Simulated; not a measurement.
Species: phenylsilane, C6H8Si, net charge 0, singlet state. 
Structure (B3LYP-D3(BJ)/def2-TZVP minimum search):
```xyz
15

Si     2.3182    -0.2437    -0.1520
C      0.4606    -0.0525    -0.0462
C     -0.3564    -1.1369     0.2923
C     -1.7338    -0.9901     0.4007
C     -2.3209     0.2483     0.1694
C     -1.5265     1.3368    -0.1716
C     -0.1496     1.1851    -0.2788
H      2.8656     0.7075    -1.1482
H      2.6582    -1.6314    -0.5465
H      2.9632     0.0358     1.1549
H      0.0853    -2.1107     0.4694
H     -2.3490    -1.8417     0.6621
H     -3.3942     0.3640     0.2508
H     -1.9798     2.3022    -0.3572
H      0.4551     2.0421    -0.5521
```
Unstable Hartree-Fock reference: [SiH3]c1ccccc1.

Wanted: enthalpy of formation at 298 K (from the atomisation energy, B3LYP-D3(BJ)/def2-TZVP harmonic zero-point and thermal terms from the program, and the atoms' enthalpies of formation in the G2/97 table, which holds older values for B and Si; no spin-orbit terms, and no core term in the frozen-core levels), in kcal/mol. Valence correlation only, unless marked. UHF or UKS for open shells. Spin-orbit coupling is left out. Non-relativistic. The coupled-cluster limit lacks core correlation, which all-electron functionals hold. Basis-set limits of correlation are two-point, X^-3; Hartree-Fock from the larger set.

```
level                                                             program  enthalpy of formation at 298 K (kcal/mol)  minus last row
---------------------------------------------------------  --------------  -----------------------------------------  --------------
CAM-B3LYP-D3(BJ)/def2-TZVPD                               unnamed + dftd3                                       24.1            -8.4
CAM-B3LYP-D4/def2-TZVPD                                   unnamed + dftd4                                       23.6            -8.9
MP2/cc-pV(T+d)Z                                                   unnamed                                       35.9             3.4
CCSD(T)/STO-3G                                                    unnamed                                      -47.0           -79.5
CCSD(T)/aug-cc-pV(T+d)Z                                           unnamed                                       64.3            31.8
CCSD(T) with core electrons (1s frozen past Ne)/cc-pwCVTZ         unnamed                                       61.7            29.2
CCSD(T)/CBS(cc-pV(T+d)Z,cc-pV(Q+d)Z)                              unnamed                                       32.5             0.0
```
